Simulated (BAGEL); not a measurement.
# triplet [C2H7N2]+: levels of theory compared

Aim: a comparison of 6 runs (UHF/STO-3G, UHF/3-21G, ROHF/6-31G*, UHF/6-31G*, ROHF/def2-SVP, UHF/def2-SVP) of triplet [C2H7N2]+. 

The calculation is run with BAGEL 1.2.2.

## Step 1: The molecule

[C2H7N2]+ has 11 atoms, charge +1, and is taken as a triplet. As SMILES of the parent species, `[H]/N=C/C[NH3+]`. Geometry: relaxed at GFN2-xTB. That shape belongs to the parent species and isn't relaxed for this state.

Bond lengths: N1–C2 1.255 Å, C2–C3 1.509 Å, C3–N4 1.478 Å, N1–H5 1.012 Å, C2–H6 1.085 Å, C3–H7 1.092 Å, C3–H8 1.092 Å, N4–H9 1.020 Å, N4–H10 1.020 Å, N4–H11 1.126 Å. Some angles: N1–C2–C3 114.1°, C2–C3–N4 105.1°, N1–C2–H6 127.8°, C3–C2–H6 118.1°, C2–N1–H5 120.5°, C2–C3–H7 110.1°, C2–C3–H8 109.9°, N4–C3–H7 112.1°, N4–C3–H8 112.0°, C3–N4–H9 114.2°.

## Step 2: The energy at UHF/STO-3G (density fitting with qzvpp-jkfit) (run 1)

Contents of hf.json:

```json
{ "bagel": [

{
  "title": "molecule",
  "basis": "sto-3g",
  "df_basis": "qzvpp-jkfit",
  "angstrom": true,
  "geometry": [
    { "atom": "N", "xyz": [      -1.326940,       0.755510,       0.119530 ] },
    { "atom": "C", "xyz": [      -0.211900,       1.051770,      -0.374770 ] },
    { "atom": "C", "xyz": [       0.823580,      -0.040420,      -0.258810 ] },
    { "atom": "N", "xyz": [       0.138840,      -1.147390,       0.441340 ] },
    { "atom": "H", "xyz": [      -2.092090,       1.417390,       0.094900 ] },
    { "atom": "H", "xyz": [       0.075280,       1.979070,      -0.859020 ] },
    { "atom": "H", "xyz": [       1.690530,       0.323080,       0.296560 ] },
    { "atom": "H", "xyz": [       1.166590,      -0.334530,      -1.252920 ] },
    { "atom": "H", "xyz": [       0.056600,      -2.002370,      -0.109400 ] },
    { "atom": "H", "xyz": [       0.535810,      -1.371340,       1.354380 ] },
    { "atom": "H", "xyz": [      -0.856310,      -0.630760,       0.548210 ] }
  ]
},

{ "title": "uhf", "charge": 1, "nopen": 2 },

{ "title": "print", "file": "orbitals.molden", "orbitals": true }

]}
```

Started as:

```bash
$ BAGEL_NUM_THREADS=1 BAGEL hf.json > hf.out
```

Output:

```text
* using 1 threads per process

  ===============================================================
  ===============================================================

  *** Geometry ***

  { "atom" : "N", "xyz" : [     -2.507553,      1.427707,      0.225879 ] },
  { "atom" : "C", "xyz" : [     -0.400433,      1.987557,     -0.708213 ] },
  { "atom" : "C", "xyz" : [      1.556341,     -0.076383,     -0.489080 ] },
  { "atom" : "N", "xyz" : [      0.262370,     -2.168253,      0.834012 ] },
  { "atom" : "H", "xyz" : [     -3.953477,      2.678479,      0.179335 ] },
  { "atom" : "H", "xyz" : [      0.142259,      3.739900,     -1.623313 ] },
  { "atom" : "H", "xyz" : [      3.194639,      0.610533,      0.560417 ] },
  { "atom" : "H", "xyz" : [      2.204536,     -0.632170,     -2.367676 ] },
  { "atom" : "H", "xyz" : [      0.106958,     -3.783931,     -0.206736 ] },
  { "atom" : "H", "xyz" : [      1.012534,     -2.591457,      2.559407 ] },
  { "atom" : "H", "xyz" : [     -1.618191,     -1.191964,      1.035967 ] },

  Number of auxiliary basis functions:      430

  Since a DF basis is specified, we compute 2- and 3-index integrals:
    o Being stored without compression. Storage requirement is 0.003 GB

  Number of basis functions:       27
  Number of electrons      :       33

    * METHOD: MOLECULE                             0.28

  *** Open-shell HF ***

  === Nuclear Repulsion ===
   132.0659361563

      * DIIS with orbital gradients will be used.

  === UHF iteration (sto-3g) ===
      0       -185.87715817          0.03449637           0.05
      1       -185.96413789          0.01254244           0.05
      2       -185.97950005          0.00542127           0.05
      3       -185.98278001          0.00266824           0.06
      4       -185.98473504          0.00073987           0.06
      5       -185.98494808          0.00030578           0.06
[... 19 lines of this table left out ...]
     25       -185.98500418          0.00000002           0.05
     26       -185.98500418          0.00000001           0.05
    * SCF iteration converged.

    * S^2 (UHF) is 2.0121

    * Permanent dipole moment:
           (   -0.011710,     1.298064,    -0.550880) a.u.

    * METHOD: UHF                                  1.63

    * METHOD: PRINT                                0.00

  ===============================================================
```

It took 2.4 s on 1 thread of Intel Xeon at 2.50GHz (Skylake/Cascade Lake), shared host; peak memory 0.08 GiB.

## Step 3: A single-point energy at UHF/3-21G (density fitting with qzvpp-jkfit) (run 2)

Contents of hf.json:

```json
{ "bagel" : [

{
  "title" : "molecule",
  "basis" : "3-21g",
  "df_basis" : "qzvpp-jkfit",
  "angstrom" : "true",
  "geometry" : [
    { "atom" : "N", "xyz" : [   -1.326940,    0.755510,    0.119530 ] },
    { "atom" : "C", "xyz" : [   -0.211900,    1.051770,   -0.374770 ] },
    { "atom" : "C", "xyz" : [    0.823580,   -0.040420,   -0.258810 ] },
    { "atom" : "N", "xyz" : [    0.138840,   -1.147390,    0.441340 ] },
    { "atom" : "H", "xyz" : [   -2.092090,    1.417390,    0.094900 ] },
    { "atom" : "H", "xyz" : [    0.075280,    1.979070,   -0.859020 ] },
    { "atom" : "H", "xyz" : [    1.690530,    0.323080,    0.296560 ] },
    { "atom" : "H", "xyz" : [    1.166590,   -0.334530,   -1.252920 ] },
    { "atom" : "H", "xyz" : [    0.056600,   -2.002370,   -0.109400 ] },
    { "atom" : "H", "xyz" : [    0.535810,   -1.371340,    1.354380 ] },
    { "atom" : "H", "xyz" : [   -0.856310,   -0.630760,    0.548210 ] }
  ]
},
{
  "title" : "uhf",
  "charge" : 1,
  "nopen" : 2
},
{
  "title" : "print",
  "file" : "orbitals.molden",
  "orbitals" : "true"
}

]}
```

Started as:

```bash
$ BAGEL_NUM_THREADS=1 BAGEL hf.json > hf.out
```

Output:

```text
* using 1 threads per process

  ===============================================================
  ===============================================================

  *** Geometry ***

  { "atom" : "N", "xyz" : [     -2.507553,      1.427707,      0.225879 ] },
  { "atom" : "C", "xyz" : [     -0.400433,      1.987557,     -0.708213 ] },
  { "atom" : "C", "xyz" : [      1.556341,     -0.076383,     -0.489080 ] },
  { "atom" : "N", "xyz" : [      0.262370,     -2.168253,      0.834012 ] },
  { "atom" : "H", "xyz" : [     -3.953477,      2.678479,      0.179335 ] },
  { "atom" : "H", "xyz" : [      0.142259,      3.739900,     -1.623313 ] },
  { "atom" : "H", "xyz" : [      3.194639,      0.610533,      0.560417 ] },
  { "atom" : "H", "xyz" : [      2.204536,     -0.632170,     -2.367676 ] },
  { "atom" : "H", "xyz" : [      0.106958,     -3.783931,     -0.206736 ] },
  { "atom" : "H", "xyz" : [      1.012534,     -2.591457,      2.559407 ] },
  { "atom" : "H", "xyz" : [     -1.618191,     -1.191964,      1.035967 ] },

  Number of auxiliary basis functions:      430

  Since a DF basis is specified, we compute 2- and 3-index integrals:
    o Being stored without compression. Storage requirement is 0.009 GB

  Number of basis functions:       50
  Number of electrons      :       33

    * METHOD: MOLECULE                             0.24

  *** Open-shell HF ***

  === Nuclear Repulsion ===
   132.0659361563

      * DIIS with orbital gradients will be used.

  === UHF iteration (3-21g) ===
      0       -187.11994865          0.03525974           0.06
      1       -187.21286988          0.01487512           0.06
      2       -187.23292174          0.00780698           0.07
      3       -187.23950680          0.00362378           0.07
      4       -187.24472973          0.00141645           0.07
      5       -187.24559338          0.00059057           0.07
[... 36 lines of this table left out ...]
     42       -187.24586742          0.00000001           0.09
     43       -187.24586742          0.00000001           0.09
    * SCF iteration converged.

    * S^2 (UHF) is 2.0168

    * Permanent dipole moment:
           (   -0.103700,     1.121944,    -0.445619) a.u.

    * METHOD: UHF                                  3.82

    * METHOD: PRINT                                0.01

  ===============================================================
```

It took 4.8 s on 1 thread of Intel Xeon at 2.50GHz (Skylake/Cascade Lake), shared host; peak memory 0.08 GiB.

## Step 4: A single-point energy at ROHF/6-31G(d) (density fitting with qzvpp-jkfit, spherical functions) (run 3)

Contents of job.json:

```json
{ "bagel" : [

{
  "title" : "molecule",
  "basis" : "6-31gs.json",
  "df_basis" : "qzvpp-jkfit",
  "angstrom" : "true",
  "geometry" : [
    { "atom" : "N", "xyz" : [   -1.326940,    0.755510,    0.119530 ] },
    { "atom" : "C", "xyz" : [   -0.211900,    1.051770,   -0.374770 ] },
    { "atom" : "C", "xyz" : [    0.823580,   -0.040420,   -0.258810 ] },
    { "atom" : "N", "xyz" : [    0.138840,   -1.147390,    0.441340 ] },
    { "atom" : "H", "xyz" : [   -2.092090,    1.417390,    0.094900 ] },
    { "atom" : "H", "xyz" : [    0.075280,    1.979070,   -0.859020 ] },
    { "atom" : "H", "xyz" : [    1.690530,    0.323080,    0.296560 ] },
    { "atom" : "H", "xyz" : [    1.166590,   -0.334530,   -1.252920 ] },
    { "atom" : "H", "xyz" : [    0.056600,   -2.002370,   -0.109400 ] },
    { "atom" : "H", "xyz" : [    0.535810,   -1.371340,    1.354380 ] },
    { "atom" : "H", "xyz" : [   -0.856310,   -0.630760,    0.548210 ] }
  ]
},
{
  "title" : "rohf",
  "charge" : 1,
  "nopen" : 2
},
{
  "title" : "print",
  "file" : "orbitals.molden",
  "orbitals" : "true"
}

]}
```

The basis set 6-31G* is read from a file made from the Basis Set Exchange's data (not shown).

Started as:

```bash
$ BAGEL_NUM_THREADS=1 BAGEL job.json > job.out
```

Output:

```text
* using 1 threads per process

  ===============================================================
  ===============================================================

  *** Geometry ***

  { "atom" : "N", "xyz" : [     -2.507553,      1.427707,      0.225879 ] },
  { "atom" : "C", "xyz" : [     -0.400433,      1.987557,     -0.708213 ] },
  { "atom" : "C", "xyz" : [      1.556341,     -0.076383,     -0.489080 ] },
  { "atom" : "N", "xyz" : [      0.262370,     -2.168253,      0.834012 ] },
  { "atom" : "H", "xyz" : [     -3.953477,      2.678479,      0.179335 ] },
  { "atom" : "H", "xyz" : [      0.142259,      3.739900,     -1.623313 ] },
  { "atom" : "H", "xyz" : [      3.194639,      0.610533,      0.560417 ] },
  { "atom" : "H", "xyz" : [      2.204536,     -0.632170,     -2.367676 ] },
  { "atom" : "H", "xyz" : [      0.106958,     -3.783931,     -0.206736 ] },
  { "atom" : "H", "xyz" : [      1.012534,     -2.591457,      2.559407 ] },
  { "atom" : "H", "xyz" : [     -1.618191,     -1.191964,      1.035967 ] },

  Number of auxiliary basis functions:      430

  Since a DF basis is specified, we compute 2- and 3-index integrals:
    o Being stored without compression. Storage requirement is 0.017 GB

  Number of basis functions:       70
  Number of electrons      :       33

    * METHOD: MOLECULE                             0.30

  *** Open-shell HF ***

  === Nuclear Repulsion ===
   132.0659361563

      * DIIS with orbital gradients will be used.

  === ROHF iteration (6-31gs.json) ===
      0       -188.07479936          0.03643469           0.18
      1       -188.19874451          0.02042382           0.12
      2       -188.23420414          0.01202421           0.12
      3       -188.25317774          0.00393587           0.12
      4       -188.26141363          0.00204465           0.13
      5       -188.26412642          0.00089048           0.13
[... 25 lines of this table left out ...]
     31       -188.26499436          0.00000003           0.13
     32       -188.26499436          0.00000001           0.12
    * SCF iteration converged.

    * S^2 (ROHF) is 2.0000

    * Permanent dipole moment:
           (   -0.093698,     1.126719,    -0.450901) a.u.

    * METHOD: ROHF                                 4.71

    * METHOD: PRINT                                0.01

  ===============================================================
```

It took 5.7 s on 1 thread of Intel Xeon at 2.50GHz (Skylake/Cascade Lake), shared host; peak memory 0.087 GiB.

Runs 4 to 5 aren't shown in full; the table further down has their settings and results.

## Step 5: A single-point energy at UHF/def2-SVP (density fitting with qzvpp-jkfit) (run 6)

Contents of calc.json:

```json
{ "bagel" : [

{
  "title" : "molecule",
  "basis" : "svp",
  "df_basis" : "qzvpp-jkfit",
  "angstrom" : true,
  "geometry" : [
    { "atom" : "N", "xyz" : [   -1.326940,    0.755510,    0.119530 ] },
    { "atom" : "C", "xyz" : [   -0.211900,    1.051770,   -0.374770 ] },
    { "atom" : "C", "xyz" : [    0.823580,   -0.040420,   -0.258810 ] },
    { "atom" : "N", "xyz" : [    0.138840,   -1.147390,    0.441340 ] },
    { "atom" : "H", "xyz" : [   -2.092090,    1.417390,    0.094900 ] },
    { "atom" : "H", "xyz" : [    0.075280,    1.979070,   -0.859020 ] },
    { "atom" : "H", "xyz" : [    1.690530,    0.323080,    0.296560 ] },
    { "atom" : "H", "xyz" : [    1.166590,   -0.334530,   -1.252920 ] },
    { "atom" : "H", "xyz" : [    0.056600,   -2.002370,   -0.109400 ] },
    { "atom" : "H", "xyz" : [    0.535810,   -1.371340,    1.354380 ] },
    { "atom" : "H", "xyz" : [   -0.856310,   -0.630760,    0.548210 ] }
  ]
},
{
  "title" : "uhf",
  "charge" : 1,
  "nopen" : 2
},
{
  "title" : "print",
  "file" : "orbitals.molden",
  "orbitals" : true
}

]}
```

Started as:

```bash
$ BAGEL_NUM_THREADS=1 BAGEL calc.json > calc.out
```

Output:

```text
* using 1 threads per process

  ===============================================================
  ===============================================================

  *** Geometry ***

  { "atom" : "N", "xyz" : [     -2.507553,      1.427707,      0.225879 ] },
  { "atom" : "C", "xyz" : [     -0.400433,      1.987557,     -0.708213 ] },
  { "atom" : "C", "xyz" : [      1.556341,     -0.076383,     -0.489080 ] },
  { "atom" : "N", "xyz" : [      0.262370,     -2.168253,      0.834012 ] },
  { "atom" : "H", "xyz" : [     -3.953477,      2.678479,      0.179335 ] },
  { "atom" : "H", "xyz" : [      0.142259,      3.739900,     -1.623313 ] },
  { "atom" : "H", "xyz" : [      3.194639,      0.610533,      0.560417 ] },
  { "atom" : "H", "xyz" : [      2.204536,     -0.632170,     -2.367676 ] },
  { "atom" : "H", "xyz" : [      0.106958,     -3.783931,     -0.206736 ] },
  { "atom" : "H", "xyz" : [      1.012534,     -2.591457,      2.559407 ] },
  { "atom" : "H", "xyz" : [     -1.618191,     -1.191964,      1.035967 ] },

  Number of auxiliary basis functions:      430

  Since a DF basis is specified, we compute 2- and 3-index integrals:
    o Being stored without compression. Storage requirement is 0.028 GB

  Number of basis functions:       91
  Number of electrons      :       33

    * METHOD: MOLECULE                             0.51

  *** Open-shell HF ***

  === Nuclear Repulsion ===
   132.0659361563

      * DIIS with orbital gradients will be used.

  === UHF iteration (svp) ===
      0       -187.97910019          0.02450089           0.20
      1       -188.10576243          0.01171543           0.19
      2       -188.13123603          0.00565446           0.16
      3       -188.13985613          0.00256107           0.18
      4       -188.14573597          0.00119150           0.18
      5       -188.14726970          0.00056003           0.17
[... 24 lines of this table left out ...]
     30       -188.14783737          0.00000001           0.16
     31       -188.14783737          0.00000001           0.17
    * SCF iteration converged.

    * S^2 (UHF) is 2.0208

    * Permanent dipole moment:
           (   -0.062550,     1.191909,    -0.488320) a.u.

    * METHOD: UHF                                  6.33

    * METHOD: PRINT                                0.01

  ===============================================================
```

Run time: 7.5 s. Hardware: 1 thread of Intel Xeon at 2.50GHz (Skylake/Cascade Lake), shared host; peak memory 0.11 GiB.

## Step 6: The series

| run | level | energy (Eh) | ⟨S²⟩ | wall time |
| --- | --- | --- | --- | --- |
| 1 | UHF/STO-3G (density fitting with qzvpp-jkfit) | -185.985004 | 2.012 | 2.4 s |
| 2 | UHF/3-21G (density fitting with qzvpp-jkfit) | -187.245867 | 2.017 | 4.8 s |
| 3 | ROHF/6-31G* (density fitting with qzvpp-jkfit, spherical functions) | -188.264994 | 2.000 | 5.7 s |
| 4 | UHF/6-31G* (density fitting with qzvpp-jkfit, spherical functions) | -188.273993 | 2.021 | 6.3 s |
| 5 | ROHF/def2-SVP (density fitting with qzvpp-jkfit) | -188.138919 | 2.000 | 8.4 s |
| 6 | UHF/def2-SVP (density fitting with qzvpp-jkfit) | -188.147837 | 2.021 | 7.5 s |

## Step 7: Outcome

```
           quantity          value
run 6: total energy  -188.14784 Eh
        run 6: ⟨S²⟩          2.021
```

What this shows: In run 1 the basis is minimal, so the values are rough. All runs together took 35 s, the longest 8.4 s.
